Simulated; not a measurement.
adamantane-like cage (HSi)3(YSi)O6: computed trends

14 gas-phase species were relaxed and their properties computed with B3LYP-D3(BJ)/def2-SVP. The same level gave the geometry. B3LYP has the VWN-RPA correlation part, as in Gaussian.

Orbital energies are measured against the vacuum level.

A: adamantane-like cage (HSi)3(Si)O6, radical (13 atoms, charge 0, multiplicity 2)
B: adamantane-like cage (HSi)3(methylSi)O6 (17 atoms, charge 0, multiplicity 1)
C: adamantane-like cage (HSi)3(ethylSi)O6 (20 atoms, charge 0, multiplicity 1)
D: adamantane-like cage (HSi)3(isopropylSi)O6 (23 atoms, charge 0, multiplicity 1)
E: adamantane-like cage (HSi)3(n-butylSi)O6 (26 atoms, charge 0, multiplicity 1)
F: adamantane-like cage (HSi)3(tert-butylSi)O6 (26 atoms, charge 0, multiplicity 1)
G: adamantane-like cage (HSi)3(vinylSi)O6 (18 atoms, charge 0, multiplicity 1)
H: adamantane-like cage (HSi)3(allylSi)O6 (21 atoms, charge 0, multiplicity 1)
I: adamantane-like cage (HSi)3(benzylSi)O6 (27 atoms, charge 0, multiplicity 1)
J: adamantane-like cage (HSi)3(phenylSi)O6 (24 atoms, charge 0, multiplicity 1)
K: adamantane-like cage (HSi)3(trifluoromethylSi)O6 (17 atoms, charge 0, multiplicity 1)
L: adamantane-like cage (HSi)3(2,2,2-trifluoroethylSi)O6 (20 atoms, charge 0, multiplicity 1)
M: adamantane-like cage (HSi)3(cyclopentylSi)O6 (27 atoms, charge 0, multiplicity 1)
N: adamantane-like cage (HSi)3(but-3-enylSi)O6 (24 atoms, charge 0, multiplicity 1)

```tsv
species	HOMO (eV)	LUMO (eV)	HOMO–LUMO gap (eV)	dipole moment (D)
A	–	–	–	0.18
B	-8.81	0.91	9.72	1.20
C	-8.78	0.84	9.62	1.24
D	-8.44	0.85	9.29	1.22
E	-8.62	0.89	9.51	–
F	-8.18	0.89	9.07	1.16
G	-8.22	-1.02	7.19	1.29
H	-7.17	-0.06	7.11	–
I	-6.73	-0.39	6.34	–
J	-7.33	-1.10	6.23	1.66
K	-9.30	0.30	9.60	2.25
L	-9.08	0.57	9.65	1.82
M	-8.55	0.89	9.45	–
N	-7.25	0.11	7.37	–
```

The HOMO runs from -9.30 eV (K) to -6.73 eV (I), a spread of 2.57 eV. The LUMO runs from -1.10 eV (J) to 0.91 eV (B), a spread of 2.01 eV. The HOMO–LUMO gap runs from 6.23 eV (J) to 9.72 eV (B), a spread of 3.49 eV. The dipole moment runs from 0.18 D (A) to 2.25 D (K), a spread of 2.07 D.

PBE-D3(BJ)/def2-SVP // B3LYP-D3(BJ)/def2-SVP minus the first level at the same geometries, species by species (eV):

| species | HOMO–LUMO gap |
|---|---|
| A | – |
| B | -2.23 |
| C | -2.18 |
| D | -1.93 |
| E | -2.06 |
| F | -1.91 |
| G | -1.78 |
| H | -1.74 |
| I | -1.50 |
| J | -1.48 |
| K | -2.24 |
| L | -2.23 |
| M | -2.01 |
| N | -1.75 |

The mean shift of the HOMO–LUMO gap is -1.93 eV.

Derived quantity: electronic energy of homolysis of the Si–C bond between the cage and the organic group (relaxed doublet parts, no counterpoise, zero-point or spin–orbit term), in kcal/mol. Level 1: B3LYP-D3(BJ)/def2-SVP. Level 2: CAM-B3LYP-D3(BJ)/def2-SVP // B3LYP-D3(BJ)/def2-SVP. Level 3: PBE-D3(BJ)/def2-SVP // B3LYP-D3(BJ)/def2-SVP.

```csv
case,level 1,level 2,level 3
allyl,84.1,86.1,83.4
benzyl,88.7,90.8,87.4
trifluoromethyl,90.5,92.3,89.0
tert-butyl,92.8,93.9,90.8
cyclopentyl,95.0,96.2,93.3
isopropyl,95.6,96.9,94.2
ethyl,99.3,100.8,98.6
n-butyl,99.9,101.3,99.1
but-3-enyl,100.2,101.7,99.3
"2,2,2-trifluoroethyl",101.5,103.4,100.7
methyl,103.9,105.6,104.1
vinyl,110.2,111.7,108.5
phenyl,112.2,113.7,109.6
```

At level 1 the values run from 84.1 to 112.2 kcal/mol. Level 2 differs from level 1 by 1.6 kcal/mol on average, and both put the cases in the same order. In def2-SVP the basis set superposition error makes bonds too strong.

Limits: lone species in the gas phase, one start for each with no search for lower structures at the DFT level, no frequency check at the DFT level, no zero-point, thermal or spin–orbit terms unless named.

Codes: unnamed code.
